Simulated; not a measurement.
Program: an electronic-structure code.

Input file:

```yaml
crystal:
  periodic: [false, false, false]
  atoms:
    - { symbol: B, position_ang: [-0.00255, -0.2053, 0.234895] }
    - { symbol: Cl, position_ang: [0.223682, 0.810322, 1.815219] }
    - { symbol: H, position_ang: [0.916862, -0.064888, -0.510854] }
    - { symbol: H, position_ang: [-1.089311, -0.051506, -0.230457] }
    - { symbol: "N", position_ang: [0.060283, -1.753426, 0.769506] }
    - { symbol: H, position_ang: [-0.058188, -2.405634, 0.014549] }
    - { symbol: H, position_ang: [0.942164, -1.938372, 1.213293] }
    - { symbol: H, position_ang: [-0.661042, -1.919994, 1.448348] }
basis:
  gaussian: { orbitals: def2-mTZVP }
hamiltonian:
  xc: hf
neb:
  order_check: false
  images: 5
  f_tol: 0.05
  max_iterations: 8
  initial_path: linear
  final_atoms:
    - { symbol: B, position: [0.08901239, -0.65749446, -0.65222574] }
    - { symbol: Cl, position: [-0.37867318, -0.07067401, 3.60919254] }
    - { symbol: H, position: [1.05065667, -0.0308771, -0.95498097] }
    - { symbol: H, position: [-0.97633373, -0.42855161, -1.12305705] }
    - { symbol: "N", position: [0.20848007, -1.66808092, 0.29864747] }
    - { symbol: H, position: [-0.53925159, -2.2850389, 0.52802086] }
    - { symbol: H, position: [1.08656499, -1.96635632, 0.66246782] }
    - { symbol: H, position: [-0.20855562, -0.42172468, 2.38643408] }
```

Launched with:

```bash
$ dft run input.yaml --threads 1 --pin off --max-ram 2048MiB --backend cpu --events-out ev --progress --plain --runs-dir out
```

Question: Does this input run?

Answer: The program refused the input.

```
Error: 8 input errors — fix all and re-run
  1. invalid value for `neb.final_atoms`: atom 0 takes position alone, and under basis.gaussian position_ang alone
  2. invalid value for `neb.final_atoms`: atom 1 takes position alone, and under basis.gaussian position_ang alone
  3. invalid value for `neb.final_atoms`: atom 2 takes position alone, and under basis.gaussian position_ang alone
  4. invalid value for `neb.final_atoms`: atom 3 takes position alone, and under basis.gaussian position_ang alone
  5. invalid value for `neb.final_atoms`: atom 4 takes position alone, and under basis.gaussian position_ang alone
  6. invalid value for `neb.final_atoms`: atom 5 takes position alone, and under basis.gaussian position_ang alone
  7. invalid value for `neb.final_atoms`: atom 6 takes position alone, and under basis.gaussian position_ang alone
  8. invalid value for `neb.final_atoms`: atom 7 takes position alone, and under basis.gaussian position_ang alone
```

Time and hardware: the run behind this (8 atoms in its input) lasted 0.03 s of wall time on one thread of Arm Neoverse V2. The host was shared, and the program was a development build.
